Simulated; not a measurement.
Input file for the program: R-wB97M-V/def2-TZVPPD on CH4 (SMILES C) with ghost functions, monomers drawn apart or pushed together. Files ending in .json are basis or fitting sets from the Basis Set Exchange.

Input:
```yaml
crystal:
  periodic: [false, false, false]
  atoms:
    - {symbol: C, position_ang: [0.21652112, 0.03406958, 5.81906712]}
    - {symbol: H, position_ang: [0.59653680, -0.55499082, 4.98578402]}
    - {symbol: H, position_ang: [0.59552347, -0.37403741, 6.75493894]}
    - {symbol: H, position_ang: [0.54580995, 1.06734083, 5.71621099]}
    - {symbol: H, position_ang: [-0.87221633, -0.00257982, 5.82319008]}
basis:
  gaussian:
    orbitals: def2-TZVPPD.json
    ghost_atoms:
      - {symbol: Ge, position_ang: [-0.96600186, 1.13646228, 0.75836400]}
      - {symbol: I, position_ang: [0.21707571, -0.99698389, 0.05100314]}
      - {symbol: H, position_ang: [0.06753316, 2.02844844, 1.45395229]}
      - {symbol: H, position_ang: [-1.50920238, 1.79794611, -0.51394375]}
      - {symbol: H, position_ang: [-2.09978816, 0.74160661, 1.71023897]}
hamiltonian:
  xc: {name: wB97M-V}
scf: {lower_state_search: off}
```

The head of its log:

```
WARN dft: RAYON_NUM_THREADS=1 ignored (pool sized by the plan → 1); use --threads N
Functional definition: wB97M-V
these checks for a lower state are left out or cut short: stability, starts, cluster_reference, orbital_swaps, neighbouring_geometries, increment
integrals: 0.27 GiB planned
1272 factors; their error is unknown
integrals: 0.31 GiB planned
358 factors; integrals over basis functions are off by at most 3.9e-5 eV
mean field: 1.63 GiB planned
mean field evaluation 1: about -1099.4764 eV, gradient 3.4e1 eV
mean field evaluation 2: about -1100.6557 eV, gradient 2.3e1 eV
```

**Question.** Predict the final total energy.

**Answer.** -40.4929 hartree.
